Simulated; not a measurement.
# SiH2 (singlet): wave-function methods side by side at distance Si1–H2 = 1.673 Å, cc-pVDZ

An exercise on one series of results from a longer session: the logs are not shown, and one member is left open.

The runs use an electronic-structure code, Gaussian basis; cc-pVDZ, core rule «outside noble gas», up to 5 orbitals frozen.

To be run: UHF; CCSD(T) on RHF; CCSD(T) on UHF; BCCD(T) on RHF; CISD; CCSDT(Q) on RHF; CCSDT(Q) on UHF; CCSDTQ on RHF; CASSCF and MRCISD+Q, 2 electrons in 2 orbitals; CASSCF and NEVPT2, 2 electrons in 2 orbitals; CASSCF and MRCISD+Q, 6 electrons in 6 orbitals; CASSCF and NEVPT2, 6 electrons in 6 orbitals; Full CI.

15 further runs of the same task are left out: 2 for a mislabelled method, 8 that didn't finish, 5 set aside as unsound or not needed.

## The system

The geometry derives from a PBE0/def2-TZVP stationary point (not a proven minimum). One bond is set to the value named and the two fragments are kept rigid.

3 atoms, charge 0, spin multiplicity 1.

Atoms are counted from 1 here; the program's logs count them from 0.

Bond lengths: Si1–H2 1.673 Å, Si1–H3 1.526 Å. Angles: H2–Si1–H3 91.2°.

Set-up of the first run:

Contents of in.yaml:

```yaml
crystal:
  periodic: [false, false, false]
  atoms:
    - {symbol: Si, position_ang: [0.000000, -0.074932, 0.003528]}
    - {symbol: H, position_ang: [0.000000, 1.095541, -1.191848]}
    - {symbol: H, position_ang: [0.000000, 0.992372, 1.093540]}
basis:
  gaussian: {orbitals: cc-pVDZ}
magnetization: {spin_polarized: true, initial_magnetization: 0}
hamiltonian: {xc: hf}
output: {orbitals: {seedname: orbitals}}
```

Command:

```sh
> dft run in.yaml --threads 1 --pin off --events-out ev --progress --plain --max-ram 2393MiB
```

Among the steps run: UHF; CCSD(T) on RHF; CCSD(T) on UHF; BCCD(T) on RHF; CISD; CCSDT(Q) on RHF; CCSDT(Q) on UHF; CCSDTQ on RHF; CASSCF and MRCISD+Q, 2 electrons in 2 orbitals; CASSCF and NEVPT2, 2 electrons in 2 orbitals; CASSCF and MRCISD+Q, 6 electrons in 6 orbitals; CASSCF and NEVPT2, 6 electrons in 6 orbitals; Full CI.

One of the session's tables, all rows but one given; the rest of the session is left out.

| method | from FCI (kcal/mol) |
| --- | --- |
| RHF | +75.87 |
| UHF | +74.11 |
| RMP2 | +20.24 |
| CISD | +5.32 |
| RCCSD | +1.97 |
| RCCSD(T) | +0.48 |
| BCCD(T) | +0.48 |
| RCCSDT | +0.07 |
| RCCSDT(Q) | +0.01 |
| RCCSDTQ | 0.00 |
| CASSCF pair | +63.45 |
| NEVPT2 pair | ? |
| CASSCF valence | +43.17 |
| NEVPT2 valence | +14.03 |
| MRCISD valence | +2.00 |
| MRCISD+Q valence | +0.30 |
| FCI | 0 |

Q: Estimate the row for NEVPT2 pair from the others.

**Answer.** from FCI (kcal/mol): +18.07. In the column «from FCI (kcal/mol)» it lies between NEVPT2 valence (+14.03) and RMP2 (+20.24).

Among the levels timed on like hardware and quicker than the yardstick, those that no quicker one beats, quickest first: UHF (0.21 s, +74.11 kcal/mol); BCCD(T) (0.24 s, +0.48 kcal/mol); RCCSDT(Q) (0.66 s, +0.01 kcal/mol); RCCSDTQ (4.4 s, 0.00 kcal/mol). Runs this short are mostly start-up, so their order is noise.

Not comparable, so not listed: CCSD(T) on UHF; CCSDT(Q) on UHF; CASSCF and MRCISD+Q, 2 electrons in 2 orbitals (they don't share determinant, frozen orbitals or solution with the rows shown, or repeat one).

Caveats from the session: The yardstick is full CI for this spin, exact in this basis with these frozen cores. Of the multireference levels listed MRCISD+Q valence comes nearest in total energy (+0.30 kcal/mol), which doesn't show that its space is the better one. Warnings in the runs' records: passed over end.

Run times: 13 timed runs behind this (inputs of 3 atoms) needed 0.21 to 4.8 s of wall time each (median 0.54 s), on one thread of Arm Neoverse V1. Among them: BCCD(T)/cc-pVDZ, 0.24 s; CCSD(T)/cc-pVDZ (2 runs), 0.33 to 0.99 s each; CCSDT(Q)/cc-pVDZ (2 runs), 0.66 to 2.7 s each; CCSDTQ/cc-pVDZ, 4.4 s. The times give a sense of scale, and aren't a controlled comparison. The hosts were shared, and the program was a development build.
